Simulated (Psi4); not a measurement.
# doublet C4H5N+: levels of theory compared

Aim: a comparison of 4 runs (U-r2SCAN/def2-SVP, UB3LYP/def2-SVP, UBHLYP/def2-SVP, UPBE0/def2-SVP) of doublet C4H5N+. 

The calculation is run with Psi4 1.11.

## (1) Starting point

The species is C4H5N+ (10 atoms), meant as a doublet with charge +1. As SMILES of the parent species, `C=CCC#N`. The shape is that of a PBE0-D4/def2-TZVP optimisation. This is one conformer, not always the lowest. That shape belongs to the parent species and isn't relaxed for this state.

Bond lengths: C1–C2 1.322 Å, C2–C3 1.502 Å, C3–C4 1.453 Å, C4–N5 1.149 Å, C1–H6 1.085 Å, C1–H7 1.083 Å, C2–H8 1.086 Å, C3–H9 1.096 Å, C3–H10 1.096 Å. Some angles: C1–C2–C3 125.6°, C2–C3–C4 113.9°, C3–C4–N5 179.2°, C1–C2–H8 120.3°, C3–C2–H8 114.1°, C2–C1–H6 121.8°, C2–C1–H7 120.8°, C2–C3–H9 110.1°, C2–C3–H10 110.1°, C4–C3–H9 108.3°.

## (2) Energy and forces at U-r2SCAN/def2-SVP (run 1)

c4h5n.xyz

```xyz
10
C4H5N
C     -1.129800    -0.688300    -0.726400
C     -0.331500    -0.736700     0.326700
C      0.719500     0.278700     0.674500
C      0.811600     1.377200    -0.272100
N      0.873900     2.238900    -1.029700
H     -1.078900     0.123300    -1.444900
H     -1.863000    -1.465500    -0.902800
H     -0.403000    -1.561200     1.030500
H      0.524400     0.697000     1.668600
H      1.702000    -0.202800     0.738800
```

c4h5n.py

```python
import psi4

psi4.set_memory(1600000000)
psi4.set_num_threads(1)
psi4.set_output_file('c4h5n.out', False)

with open('c4h5n.xyz') as f:
    atoms = ''.join(f.readlines()[2:])
geom = psi4.geometry('1 2\n' + atoms + 'symmetry c1\nno_reorient\nno_com')

psi4.set_options({
    'basis': 'def2-SVP',
    'reference': 'uks',
    'puream': True,
    'e_convergence': 1e-09,
    'd_convergence': 1e-08,
    'scf_type': 'pk',
    'dft_radial_points': 99,
    'dft_spherical_points': 590,
    'maxiter': 200,
})

e = psi4.gradient("r2scan", molecule=geom)
print('gradient / Eh bohr^-1')
print(e.np.round(6))
```

On the command line:

```bash
$ python c4h5n.py
```

c4h5n.out:

```text
[...]
  Running in c1 symmetry.
[...]
  Nuclear repulsion =  143.411191678267613
[...]
  Multiplicity = 2
[...]
  Nalpha       = 18
  Nbeta        = 17
[...]
    Number of basis functions: 95
[...]
   @UKS iter   1:  -209.26931279659971   -7.39575e-02   6.45547e-03 DIIS/ADIIS
[...]
   @UKS iter  18:  -209.47547787868953   -2.98428e-12   4.72872e-09 DIIS
[...]
   @S^2 Observed:                7.533883277E-01
[...]
  @UKS Final Energy:  -209.47547787868953
   => Energetics <=
    Nuclear Repulsion Energy =            143.4111916782676133
    One-Electron Energy =                -556.5604191132397318
    Two-Electron Energy =                 233.5838351610754557
    DFT Exchange-Correlation Energy =     -29.9100856047928865
    Empirical Dispersion Energy =           0.0000000000000000
    VV10 Nonlocal Energy =                  0.0000000000000000
    Total Energy =                       -209.4754778786895315
[...]
  -Total Gradient:
     Atom            X                  Y                   Z
    ------   -----------------  -----------------  -----------------
       1        0.047389197895    -0.002008607835     0.061808983025
       2       -0.066632831998    -0.009852674845    -0.074592160415
       3        0.026774942711    -0.001173232976     0.035079058910
       4       -0.001441997046     0.031210178913    -0.032056666309
       5       -0.002316797156    -0.032968132936     0.029020078556
       6        0.000072691748    -0.006902548600     0.006692805919
       7        0.006598567120     0.006520766439     0.002006063230
       8        0.001048356856     0.007155709305    -0.005589379068
       9       -0.000562115459     0.000105125797    -0.015328090989
      10       -0.010911384937     0.008029564737    -0.007130040168
[...]
```

Standard output:

```text
gradient / Eh bohr^-1
[[ 4.7389e-02 -2.0090e-03  6.1809e-02]
 [-6.6633e-02 -9.8530e-03 -7.4592e-02]
 [ 2.6775e-02 -1.1730e-03  3.5079e-02]
 [-1.4420e-03  3.1210e-02 -3.2057e-02]
 [-2.3170e-03 -3.2968e-02  2.9020e-02]
 [ 7.3000e-05 -6.9030e-03  6.6930e-03]
 [ 6.5990e-03  6.5210e-03  2.0060e-03]
 [ 1.0480e-03  7.1560e-03 -5.5890e-03]
 [-5.6200e-04  1.0500e-04 -1.5328e-02]
 [-1.0911e-02  8.0300e-03 -7.1300e-03]]
```

It took 3.5 min on 1 thread of Intel Xeon Platinum 8259CL at 2.50GHz (Skylake/Cascade Lake), shared host; peak memory 0.92 GiB.

## (3) Energy and forces at UB3LYP/def2-SVP (run 2)

run.py

```python
import psi4

psi4.set_memory('1600 MB')
psi4.set_num_threads(1)
psi4.set_output_file('run.log', False)

geom = psi4.geometry("""
1 2
C     -2.13501258    -1.30069849    -1.37269706
C     -0.62644421    -1.39216124     0.61737352
C      1.35965795     0.52666667     1.27462027
C      1.53370172     2.60253082    -0.51419448
N      1.65143166     4.23090782    -1.94585099
H     -2.03882552     0.23300323    -2.73046528
H     -3.52055977    -2.76939364    -1.70604475
H     -0.76155963    -2.95024043     1.94736277
H      0.99097238     1.31713911     3.15319701
H      3.21631386    -0.38323646     1.39612966
units au
symmetry c1
""")

psi4.set_options({
    'reference': 'uks',
    'puream': True,
    'e_convergence': 1e-09,
    'd_convergence': 1e-08,
    'scf_type': 'pk',
    'dft_radial_points': 99,
    'dft_spherical_points': 590,
    'maxiter': 200,
})

E = psi4.gradient("b3lyp/def2-SVP", molecule=geom)
print('gradient / Eh bohr^-1')
print(E.np.round(6))
```

On the command line:

```bash
$ python run.py
```

run.log:

```text
[...]
  Running in c1 symmetry.
[...]
  Nuclear repulsion =  143.411191704418968
[...]
  Multiplicity = 2
[...]
  Nalpha       = 18
  Nbeta        = 17
[...]
    Number of basis functions: 95
[...]
   @UKS iter   1:  -209.41250248034575   -1.38472e-01   6.32963e-03 ADIIS/DIIS
[...]
   @UKS iter  17:  -209.60770944597323   -2.23110e-11   8.43126e-09 DIIS
[...]
   @S^2 Observed:                7.523982041E-01
[...]
  @UKS Final Energy:  -209.60770944597323
   => Energetics <=
    Nuclear Repulsion Energy =            143.4111917044189681
    One-Electron Energy =                -556.6476298360496457
    Two-Electron Energy =                 227.9410515300452857
    DFT Exchange-Correlation Energy =     -24.3123228443878254
    Empirical Dispersion Energy =           0.0000000000000000
    VV10 Nonlocal Energy =                  0.0000000000000000
    Total Energy =                       -209.6077094459732280
[...]
  -Total Gradient:
     Atom            X                  Y                   Z
    ------   -----------------  -----------------  -----------------
       1        0.049397625082    -0.001759115505     0.064107038742
       2       -0.067820217027    -0.008753882176    -0.077148323507
       3        0.025056059944    -0.000256826984     0.032001608951
       4       -0.002564385891     0.019038569596    -0.021644900924
       5       -0.001600122751    -0.024105653344     0.021312928485
       6        0.000189513199    -0.006504150759     0.006452721544
       7        0.006700319706     0.006481817696     0.002171231276
       8        0.001376956515     0.006900464849    -0.004931815646
       9       -0.000139059062     0.000478807538    -0.015302143629
      10       -0.010594602837     0.008481353269    -0.007017064600
[...]
```

The script printed:

```text
gradient / Eh bohr^-1
[[ 0.049398 -0.001759  0.064107]
 [-0.06782  -0.008754 -0.077148]
 [ 0.025056 -0.000257  0.032002]
 [-0.002564  0.019039 -0.021645]
 [-0.0016   -0.024106  0.021313]
 [ 0.00019  -0.006504  0.006453]
 [ 0.0067    0.006482  0.002171]
 [ 0.001377  0.0069   -0.004932]
 [-0.000139  0.000479 -0.015302]
 [-0.010595  0.008481 -0.007017]]
```

It took 1.7 min on 1 thread of Intel Xeon Platinum 8259CL at 2.50GHz (Skylake/Cascade Lake), shared host; peak memory 0.82 GiB.

Run 3 isn't shown in full; the table further down has it.

## (4) Energy and forces at UPBE0/def2-SVP (run 4)

calc.py

```python
import psi4

psi4.set_memory(1600000000)
psi4.set_num_threads(1)
psi4.core.set_output_file('c4h5n.out', False)

geom = psi4.geometry("""
1 2
C
C 1 1.322363
C 2 1.502199 1 125.59205
C 3 1.453009 2 113.86211 1 -0.12447
N 4 1.149072 2 145.53812 1 -0.21675
H 1 1.085139 2 121.75988 3 0.04997
H 1 1.082931 6 117.43059 2 -179.95096
H 2 1.086392 1 120.2627 7 -0.01261
H 3 1.096026 4 108.27866 2 -122.79223
H 3 1.096031 9 105.90373 4 115.94082
symmetry c1
""")

options = {'basis': 'def2-SVP', 'reference': 'uks', 'puream': True, 'e_convergence': 1e-09, 'd_convergence': 1e-08, 'scf_type': 'pk', 'dft_radial_points': 99, 'dft_spherical_points': 590, 'maxiter': 200}
psi4.set_options(options)

result, w = psi4.gradient("pbe0", return_wfn=True)
psi4.oeprop(w, "WIBERG_LOWDIN_INDICES", "QUADRUPOLE", "LOWDIN_CHARGES")
print('gradient / Eh bohr^-1')
print(result.np.round(6))
print(f'energy = {w.energy():.10f} Eh')
```

On the command line:

```bash
$ python calc.py
```

c4h5n.out:

```text
[...]
  Running in c1 symmetry.
[...]
  Nuclear repulsion =  143.411209948302115
[...]
  Multiplicity = 2
[...]
  Nalpha       = 18
  Nbeta        = 17
[...]
    Number of basis functions: 95
[...]
   @UKS iter   1:  -209.19641276402629   -1.79660e-01   5.63427e-03 DIIS/ADIIS
[...]
   @UKS iter  18:  -209.34996109533230   -2.87059e-12   5.89920e-09 DIIS
[...]
   @S^2 Observed:                7.526142276E-01
[...]
  @UKS Final Energy:  -209.34996109533230
   => Energetics <=
    Nuclear Repulsion Energy =            143.4112099483021154
    One-Electron Energy =                -556.5985190659422415
    Two-Electron Energy =                 226.4491632754341026
    DFT Exchange-Correlation Energy =     -22.6118152531263128
    Empirical Dispersion Energy =           0.0000000000000000
    VV10 Nonlocal Energy =                  0.0000000000000000
    Total Energy =                       -209.3499610953323042
[...]
  -Total Gradient:
     Atom            X                  Y                   Z
    ------   -----------------  -----------------  -----------------
       1        0.000069804794    -0.000955077495     0.083456173362
       2       -0.000034806925     0.019968764582    -0.108133416530
       3        0.000091631690    -0.002677467926     0.043059939574
       4       -0.000025999516    -0.018501047907    -0.015743231032
       5        0.000042511968     0.020736203724     0.013144328419
       6       -0.000021660245     0.008168624188     0.005338833361
       7       -0.000021142699    -0.008030434158     0.005503796365
       8       -0.000013198842    -0.008308766886    -0.003463361968
       9       -0.007397469983    -0.005190488855    -0.011580656311
      10        0.007310315193    -0.005208388369    -0.011584943726
[...]
```

The script printed:

```text
gradient / Eh bohr^-1
[[ 7.00000e-05 -9.55000e-04  8.34560e-02]
 [-3.50000e-05  1.99690e-02 -1.08133e-01]
 [ 9.20000e-05 -2.67700e-03  4.30600e-02]
 [-2.60000e-05 -1.85010e-02 -1.57430e-02]
 [ 4.30000e-05  2.07360e-02  1.31440e-02]
 [-2.20000e-05  8.16900e-03  5.33900e-03]
 [-2.10000e-05 -8.03000e-03  5.50400e-03]
 [-1.30000e-05 -8.30900e-03 -3.46300e-03]
 [-7.39700e-03 -5.19000e-03 -1.15810e-02]
 [ 7.31000e-03 -5.20800e-03 -1.15850e-02]]
energy = -209.3499610953 Eh
```

Wall time 96 s (1 thread of Intel Xeon Platinum 8259CL at 2.50GHz (Skylake/Cascade Lake), shared host); peak memory 0.82 GiB.

## (5) Overview of the runs

```csv
run,level,energy (Eh),HOMO energy (eV),LUMO energy (eV),⟨S²⟩,wall time
1,U-r2SCAN/def2-SVP,-209.475478,-13.94,-13.25,0.753,3.5 min
2,UB3LYP/def2-SVP,-209.607709,-14.50,-12.85,0.752,1.7 min
3,UBHLYP/def2-SVP,-209.478207,-15.63,-11.48,0.752,84 s
4,UPBE0/def2-SVP,-209.349961,-14.67,-12.62,0.753,96 s
```

## (6) Results

| quantity | value |
| --- | --- |
| run 4: total energy | -209.34996 Eh |
| run 4: HOMO energy (highest over α and β) | -14.67 eV |
| run 4: LUMO energy (lowest over α and β) | -12.62 eV |
| run 4: ⟨S²⟩ | 0.753 |
| run 4: largest force on an atom | 5.654 eV/Å |

In words: Totals of different functionals can't be ranked against each other. All runs together took 8.2 min, the longest 3.5 min.
